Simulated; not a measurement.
# The cluster Ga₂N+: reading failed and doubtful runs

2 inputs were typed for the cluster Ga₂N+. Each is run as it stands; the log then has to tell whether the result can be used.

Computed with an electronic-structure code, Gaussian basis. Level: the settings change from run to run.

**1. The geometry**

The structure was relaxed beforehand with PBE0-D4 in a triple-zeta def2 set.

3 atoms, charge 1, spin multiplicity 1.

Atoms are counted from 1 here; the program's logs count them from 0.

Bond lengths: Ga1–N3 1.759 Å, Ga2–N3 1.759 Å. Angles: Ga1–N3–Ga2 179.9°.

Coordinates:

```xyz
3
Ga2N
Ga   -1.3623    1.0536    0.3586
Ga    1.3621   -1.0539   -0.3582
N     0.0002    0.0004   -0.0004
```

**2. Input 1**

The input, in.yaml:

```yaml
crystal:
  periodic: [true, true, true]
  atoms:
    - {symbol: Ga, position_ang: [-1.362282, 1.053567, 0.358607]}
    - {symbol: Ga, position_ang: [1.362096, -1.053946, -0.358196]}
    - {symbol: N, position_ang: [0.000186, 0.000379, -0.000411]}
basis:
  gaussian: {orbitals: cc-pVDZ}
total_charge: 1
hamiltonian: {xc: {name: LC-wPBE}, pseudopotentials: {relativity: scalar}}
scf: {omitted_lower_state_checks: [starts]}
output: {forces: true}
```

Command:

```
dft run in.yaml --threads 4 --pin off --events-out ev --progress --plain --max-ram 3916MiB
```

Standard output:

```text
Error: YAML parse error: error: line 2 column 3: crystal: missing field `lattice` (a structure is typed as `lattice` and `atoms`, a molecule's as `atoms` in Å alone, or read from a run's directory, `checkpoint`)
 --> <input>:2:3
  |
1 | crystal:
2 |   periodic: [true, true, true]
  |   ^ crystal: missing field `lattice` (a structure is typed as `lattice` and `atoms`, a molecule's as `atoms` in Å alone, or read from a run's directory, `checkpoint`)
3 |   atoms:
4 |     - {symbol: Ga, position_ang: [-1.362282, 1.053567, 0.358607]}
  |
```

Run time: 0.05 s. Hardware: 4 threads of Arm Neoverse V2, shared host.

**Diagnosis.** The program refused the input. The molecule is marked periodic without a cell. Cure: set periodic to false, or give a lattice.

**3. Input 2**

The input, in.yaml:

```yaml
crystal:
  periodic: [false, false, false]
  atoms:
    - {symbol: Ga, position_ang: [-1.307791, 1.011424, 0.344263]}
    - {symbol: Ga, position_ang: [1.307612, -1.011788, -0.343868]}
    - {symbol: N, position_ang: [0.000178, 0.000364, -0.000394]}
basis:
  gaussian: {orbitals: LANL2DZ}
total_charge: 1
hamiltonian: {xc: {name: HF}}
correlation: {method: mp2, electrons: outside_noble_gas}
scf: {omitted_lower_state_checks: [starts]}
```

The command is unchanged.

Standard output:

```text
Error: <dir> can't be read: No such file or directory (os error 2)
```

Wall time 0.05 s (4 threads of Arm Neoverse V2, shared host).

What is wrong: The run ended at the input check. Its message: «<dir> can't be read: No such file or directory (os error 2)» The program finds no basis under the name given. The cure: name a listed orbital basis. Its coordinates are also moved off the relaxed structure.

**4. Summary**

```tsv
input	level	ended	cause	time
1	LC-wPBE/cc-pVDZ	refused	the molecule is marked periodic without a cell	0.05 s
2	MP2/LANL2DZ	refused	the program finds no basis under the name given	0.05 s
```

**Reading.** 2 refused. A refusal costs next to no computing time.
